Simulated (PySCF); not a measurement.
# Solver options tried on MgCl, part 2 of 2

PySCF 2.14.0; each run moves one setting of the base script, with the edits that it forces. Earlier steps stand in the parts before.

## Step 7: Point-group symmetry on

Variant 5 changes point-group symmetry: off → on.

File input.py:

```python
from pyscf import gto, scf

mol = gto.M(
    atom='Mg 0 0 0; Cl 0 0 2.162',
    basis='aug-cc-pvdz',
    charge=0,
    spin=1,
    symmetry=True,
    verbose=3,
)
mf = scf.UHF(mol)
mf.kernel()
mf.analyze()
print('orbital energies (hartree):', [e[max(0, n-3):n+3].round(4) for e, n in zip(mf.mo_energy, mol.nelec)])
```

Command:

```bash
OMP_NUM_THREADS=1 python input.py
```

Output:

```text
converged SCF energy = -659.184960290146  <S^2> = 0.75085045  2S+1 = 2.0008503
TODO: total wave-function symmetry for Coov
alpha occupancy for each irrep:     A1  E1x  E1y  E2x  E2y
                                     9    3    3    0    0
beta  occupancy for each irrep:     A1  E1x  E1y  E2x  E2y
                                     8    3    3    0    0
**** MO energy ****
alpha MO #1 (A1 #1), energy= -104.7779921214 occ= 1
alpha MO #2 (A1 #2), energy= -49.0823077926828 occ= 1
alpha MO #3 (A1 #3), energy= -10.5058471700939 occ= 1
alpha MO #4 (A1 #4), energy= -7.97349376211838 occ= 1
alpha MO #5 (E1x #1), energy= -7.97070113954034 occ= 1
alpha MO #6 (E1y #1), energy= -7.97070113954034 occ= 1
alpha MO #7 (A1 #5), energy= -3.82210147737177 occ= 1
alpha MO #8 (A1 #6), energy= -2.33978931278996 occ= 1
alpha MO #9 (E1x #2), energy= -2.33747464713786 occ= 1
alpha MO #10 (E1y #2), energy= -2.33747464713786 occ= 1
alpha MO #11 (A1 #7), energy= -1.03260150480154 occ= 1
alpha MO #12 (A1 #8), energy= -0.4829658539844 occ= 1
alpha MO #13 (E1x #3), energy= -0.429887197103307 occ= 1
alpha MO #14 (E1y #3), energy= -0.429887197103307 occ= 1
alpha MO #15 (A1 #9), energy= -0.288351979728117 occ= 1
alpha MO #16 (E1x #4), energy= 0.0116987466163723 occ= 0
alpha MO #17 (E1y #4), energy= 0.0116987466163723 occ= 0
alpha MO #18 (A1 #10), energy= 0.0218513052339253 occ= 0
alpha MO #19 (A1 #11), energy= 0.0336747761552145 occ= 0
alpha MO #20 (E1x #5), energy= 0.0481852122318458 occ= 0
alpha MO #21 (E1y #5), energy= 0.0481852122318458 occ= 0
alpha MO #22 (A1 #12), energy= 0.0891248965821343 occ= 0
alpha MO #23 (A1 #13), energy= 0.148010884833 occ= 0
alpha MO #24 (E2x #1), energy= 0.151673352659927 occ= 0
alpha MO #25 (E2y #1), energy= 0.151673352659927 occ= 0
alpha MO #26 (E1x #6), energy= 0.172493355850618 occ= 0
alpha MO #27 (E1y #6), energy= 0.172493355850618 occ= 0
alpha MO #28 (E1x #7), energy= 0.209662750722472 occ= 0
alpha MO #29 (E1y #7), energy= 0.209662750722472 occ= 0
alpha MO #30 (A1 #14), energy= 0.214544808049906 occ= 0
alpha MO #31 (A1 #15), energy= 0.248062686602589 occ= 0
alpha MO #32 (E1x #8), energy= 0.267929148136648 occ= 0
alpha MO #33 (E1y #8), energy= 0.267929148136648 occ= 0
alpha MO #34 (A1 #16), energy= 0.309740966251343 occ= 0
alpha MO #35 (A1 #17), energy= 0.431583692163944 occ= 0
alpha MO #36 (E2x #2), energy= 0.501960161664101 occ= 0
alpha MO #37 (E2y #2), energy= 0.501960161664101 occ= 0
alpha MO #38 (E1x #9), energy= 0.506468564374216 occ= 0
alpha MO #39 (E1y #9), energy= 0.506468564374216 occ= 0
alpha MO #40 (E2x #3), energy= 0.550550207793082 occ= 0
alpha MO #41 (E2y #3), energy= 0.550550207793082 occ= 0
alpha MO #42 (A1 #18), energy= 0.585277923082815 occ= 0
alpha MO #43 (E1x #10), energy= 0.71156717575268 occ= 0
alpha MO #44 (E1y #10), energy= 0.71156717575268 occ= 0
alpha MO #45 (A1 #19), energy= 0.844885826386291 occ= 0
alpha MO #46 (E1x #11), energy= 0.992669725923244 occ= 0
alpha MO #47 (E1y #11), energy= 0.992669725923244 occ= 0
alpha MO #48 (A1 #20), energy= 1.22623974895961 occ= 0
alpha MO #49 (E2x #4), energy= 1.44942784589689 occ= 0
alpha MO #50 (E2y #4), energy= 1.44942784589689 occ= 0
alpha MO #51 (E1x #12), energy= 1.51185178516725 occ= 0
alpha MO #52 (E1y #12), energy= 1.51185178516725 occ= 0
alpha MO #53 (A1 #21), energy= 1.54878676774077 occ= 0
alpha MO #54 (A1 #22), energy= 1.72367116910796 occ= 0
beta  MO #1 (A1 #1), energy= -104.777319115214 occ= 1
beta  MO #2 (A1 #2), energy= -49.0781455719541 occ= 1
beta  MO #3 (A1 #3), energy= -10.5050484801852 occ= 1
beta  MO #4 (A1 #4), energy= -7.97082401786122 occ= 1
beta  MO #5 (E1x #1), energy= -7.970448080916 occ= 1
beta  MO #6 (E1y #1), energy= -7.970448080916 occ= 1
beta  MO #7 (A1 #5), energy= -3.81242926884488 occ= 1
beta  MO #8 (E1x #2), energy= -2.33392168356539 occ= 1
beta  MO #9 (E1y #2), energy= -2.33392168356539 occ= 1
beta  MO #10 (A1 #6), energy= -2.33175807336797 occ= 1
beta  MO #11 (A1 #7), energy= -1.02700093290425 occ= 1
beta  MO #12 (A1 #8), energy= -0.468730695711518 occ= 1
beta  MO #13 (E1x #3), energy= -0.429395443249953 occ= 1
beta  MO #14 (E1y #3), energy= -0.429395443249953 occ= 1
beta  MO #15 (A1 #9), energy= -0.00771557366842557 occ= 0
beta  MO #16 (E1x #4), energy= 0.0188219942626557 occ= 0
beta  MO #17 (E1y #4), energy= 0.0188219942626557 occ= 0
beta  MO #18 (A1 #10), energy= 0.0246218032631447 occ= 0
beta  MO #19 (A1 #11), energy= 0.0540627486594953 occ= 0
beta  MO #20 (E1x #5), energy= 0.0798330703384598 occ= 0
beta  MO #21 (E1y #5), energy= 0.0798330703384598 occ= 0
beta  MO #22 (A1 #12), energy= 0.105006742465311 occ= 0
beta  MO #23 (A1 #13), energy= 0.157316413690061 occ= 0
beta  MO #24 (E2x #1), energy= 0.161422872164907 occ= 0
beta  MO #25 (E2y #1), energy= 0.161422872164907 occ= 0
beta  MO #26 (E1x #6), energy= 0.173194161118761 occ= 0
beta  MO #27 (E1y #6), energy= 0.173194161118761 occ= 0
beta  MO #28 (E1x #7), energy= 0.220866586121792 occ= 0
beta  MO #29 (E1y #7), energy= 0.220866586121792 occ= 0
beta  MO #30 (A1 #14), energy= 0.240595555254485 occ= 0
beta  MO #31 (A1 #15), energy= 0.274303999325686 occ= 0
beta  MO #32 (E1x #8), energy= 0.295470919650018 occ= 0
beta  MO #33 (E1y #8), energy= 0.295470919650018 occ= 0
beta  MO #34 (A1 #16), energy= 0.323631339963164 occ= 0
beta  MO #35 (A1 #17), energy= 0.452149063674733 occ= 0
beta  MO #36 (E2x #2), energy= 0.506132386103013 occ= 0
beta  MO #37 (E2y #2), energy= 0.506132386103013 occ= 0
beta  MO #38 (E1x #9), energy= 0.521873381610849 occ= 0
beta  MO #39 (E1y #9), energy= 0.521873381610849 occ= 0
beta  MO #40 (E2x #3), energy= 0.566421080504125 occ= 0
beta  MO #41 (E2y #3), energy= 0.566421080504125 occ= 0
beta  MO #42 (A1 #18), energy= 0.598074735127733 occ= 0
beta  MO #43 (E1x #10), energy= 0.725142977846054 occ= 0
beta  MO #44 (E1y #10), energy= 0.725142977846054 occ= 0
beta  MO #45 (A1 #19), energy= 0.859196437730891 occ= 0
beta  MO #46 (E1x #11), energy= 0.99432571378585 occ= 0
beta  MO #47 (E1y #11), energy= 0.99432571378585 occ= 0
beta  MO #48 (A1 #20), energy= 1.22854840822046 occ= 0
beta  MO #49 (E2x #4), energy= 1.44979432464682 occ= 0
beta  MO #50 (E2y #4), energy= 1.44979432464682 occ= 0
beta  MO #51 (E1x #12), energy= 1.51518905169452 occ= 0
beta  MO #52 (E1y #12), energy= 1.51518905169452 occ= 0
beta  MO #53 (A1 #21), energy= 1.55266405789485 occ= 0
beta  MO #54 (A1 #22), energy= 1.73032803234804 occ= 0
 ** Mulliken pop alpha/beta on meta-lowdin orthogonal AOs **
 ** Mulliken atomic charges   ( Nelec_alpha | Nelec_beta ) **
charge of  0Mg =      0.88683  (     6.00246      5.11071 )
charge of  1Cl =     -0.88683  (     8.99754      8.88929 )
Dipole moment(X, Y, Z, Debye):  0.00000,  0.00000, -3.24773
orbital energies (hartree): [array([-0.4299, -0.4299, -0.2884,  0.0117,  0.0117,  0.0219]), array([-0.4687, -0.4294, -0.4294, -0.0077,  0.0188,  0.0188])]
```

Run time: 1.2 s. Hardware: 1 thread of Arm Neoverse V1, shared host.

Outcome: E(SCF) = -659.184960 Eh (no change), ⟨S²⟩ = 0.751, μ = 3.25 D.

## Step 8: Comparison

What follows sums up all 2 parts.

```csv
run,E(SCF) (hartree),from base (eV),"gap, α spin (eV)",SCF dipole (D)
base,-659.184960,0,8.17,3.25
damping 0.95,-659.184960,0.0000,8.17,3.25
second-order solver on,-659.184960,0.0000,8.17,3.25
convergence threshold 1e-11 hartree,-659.184960,0.0000,8.17,3.25
convergence threshold 1e-07 hartree,-659.184960,0.0000,8.17,3.25
point-group symmetry on,-659.184960,0.0000,8.17,3.25
```

Wall time on 1 thread of Arm Neoverse V1, shared host, start-up included: base 1.3 s; damping 0.95 1.3 s; second-order solver on 1.3 s; convergence threshold 1e-11 hartree 1.2 s; convergence threshold 1e-07 hartree 1.1 s; point-group symmetry on 1.2 s.

In words: With damping 0.95 or second-order solver on or convergence threshold 1e-11 hartree or convergence threshold 1e-07 hartree or point-group symmetry on the SCF ends at the base energy.
